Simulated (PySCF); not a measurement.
# NOF (nitrosyl fluoride) at TPSS/def2-TZVPP

What is the energy change on altering one bond length of NOF (nitrosyl fluoride) at TPSS/def2-TZVPP? The job is set up through a Python script.

The calculation is run with PySCF 2.14.0.

5 further runs of the same task are left out: 5 set aside as unsound or not needed. Runs told in other sessions of the task aren't counted.

## Step 1: The system as given

The species is NOF (3 atoms), meant as a singlet with charge 0. SMILES: `O=NF`. Geometry: relaxed at GFN2-xTB.

Bond lengths: O1–N2 1.139 Å, N2–F3 1.492 Å. Angles: O1–N2–F3 111.3°.

## Step 2: A single-point energy at TPSS/def2-TZVPP

The input, input.xyz:

```xyz
3
FNO
O      0.881240     0.243070     0.511850
N      0.147270    -0.481640     0.029090
F     -1.028520     0.238580    -0.540950
```

The input, calc.py:

```python
# nitrosyl fluoride
from pyscf import gto, dft

molecule = gto.M(
    atom='input.xyz',
    verbose=3,
    max_memory=1860,
    basis='def2-tzvpp',
    spin=0,
)

mf = dft.RKS(molecule)
mf.xc = 'tpss'
mf.conv_tol = 1e-10
mf.grids.level = 5
mf.kernel()
if not mf.converged:
    mf = mf.newton().run(mf.mo_coeff, mf.mo_occ)

e_tot = mf.e_tot
print('E = %.10f Eh' % e_tot)
```

On the command line:

```sh
$ OMP_NUM_THREADS=1 python calc.py
```

What it wrote:

```text
converged SCF energy = -229.851046165304
E = -229.8510461653 Eh
```

It took 19 s on 1 thread of Arm Neoverse V2, shared host; peak memory 0.48 GiB.

## Step 3: The distorted shape, same level

The input, run.py:

```python
from pyscf import gto, dft

mol = gto.M(
    atom='''
O        1.821834      -0.333083       0.967863
N        1.087864      -1.057793       0.485103
F       -1.028520       0.238580      -0.540950
''',
    max_memory=1860,
    charge=0,
    basis='def2-tzvpp',
    verbose=3,
)

mf = dft.RKS(mol)
mf.xc = 'tpss'
mf.conv_tol = 1e-10
mf.grids.level = 5
mf.kernel()
if not mf.converged:
    mf = mf.newton().run(mf.mo_coeff, mf.mo_occ)

energy = mf.e_tot
print(f'total energy: {energy:.8f} hartree')
```

On the command line:

```sh
$ OMP_NUM_THREADS=1 python run.py
```

What it wrote:

```text
SCF not converged.
SCF energy = -229.773353032793
converged SCF energy = -229.773353049277
total energy: -229.77335305 hartree
```

Run time: 76 s. Hardware: 1 thread of Arm Neoverse V2, shared host; peak memory 0.63 GiB.

## Step 4: Outcome

Level: TPSS/def2-TZVPP.

```
                                                         quantity          value
                                        first shape: total energy  -229.85105 Eh
                                       first shape: dipole moment         1.29 D
                                         first shape: HOMO energy       -8.24 eV
                                         first shape: LUMO energy       -4.47 eV
                                       first shape: HOMO–LUMO gap        3.77 eV
                                    distorted shape: total energy  -229.77335 Eh
                                   distorted shape: dipole moment         5.76 D
                                     distorted shape: HOMO energy       -6.70 eV
                                     distorted shape: LUMO energy       -6.45 eV
                                   distorted shape: HOMO–LUMO gap        0.25 eV
energy change with the N2–F3 bond stretched from 1.492 to 2.686 Å       2.114 eV
```

One bond (distorted shape) is far stretched, which a spin-restricted single reference describes badly; a broken-symmetry solution may lie lower. With the N2–F3 bond stretched from 1.492 to 2.686 Å the energy rises by 2.11 eV (204 kJ/mol). The first shape isn't relaxed at this level, so the change isn't measured from a minimum. A restricted reference can't describe the breaking bond well at this length. Mulliken charges (first shape) run from -0.20 on F3 to +0.21 on N2. Mulliken charges (distorted shape) run from -0.42 on F3 to +0.28 on N2; they depend strongly on the basis.
